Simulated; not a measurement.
System: hydrogen fluoride with 2 CH3OH, C2H9FO2, charge 0, multiplicity 1. 
Geometry from a B3LYP-D3(BJ)/def2-TZVP optimisation:
SMILES: CO.CO.F
```xyz
14

F      0.9918    -1.6308    -0.4268
H      0.4530    -1.3170     0.3174
C      1.0924     2.0622    -1.0975
O      0.1473     0.9998    -0.9975
H      1.9457     1.9088    -0.4306
H      0.5787     2.9777    -0.8089
H      1.4546     2.1729    -2.1230
H      0.5852     0.1622    -1.2175
C     -1.8247    -0.8886     1.3485
O     -0.4731    -0.4433     1.2232
H     -2.4363    -0.1282     1.8388
H     -1.8140    -1.7846     1.9661
H     -2.2589    -1.1303     0.3749
H     -0.4338     0.3221     0.6117
```
Charge 0, spin multiplicity 1.


Wanted: enthalpy of formation at 298 K (from the atomisation energy, B3LYP-D3(BJ)/def2-TZVP harmonic zero-point and thermal terms from the program, and the atoms' enthalpies of formation in the G2/97 table; no spin-orbit terms, and no core term in the frozen-core levels), in eV. Correlated levels leave the core frozen unless marked. UHF or UKS for open shells. Spin-orbit coupling is left out. No relativistic terms. The coupled-cluster limit lacks core correlation, which all-electron functionals hold. CBS(X,Y): correlation extrapolated as X^-3; Hartree-Fock from the larger set.

```csv
level,program,enthalpy of formation at 298 K (eV),minus last row
HF/aug-cc-pVQZ,unnamed code,7.03,14.75
HSE06/def2-TZVPD,unnamed code,-7.15,0.57
LC-wPBE-D3(BJ)/def2-TZVPD,unnamed code + dftd3,-7.28,0.44
MP2/6-31G*,unnamed code,-3.07,4.65
MP2/cc-pVTZ,unnamed code,-7.15,0.57
CCSD/cc-pVQZ,unnamed code,-6.50,1.22
"CCSD(T)/CBS(cc-pVTZ,cc-pVQZ)",unnamed code,-7.72,0.00
```
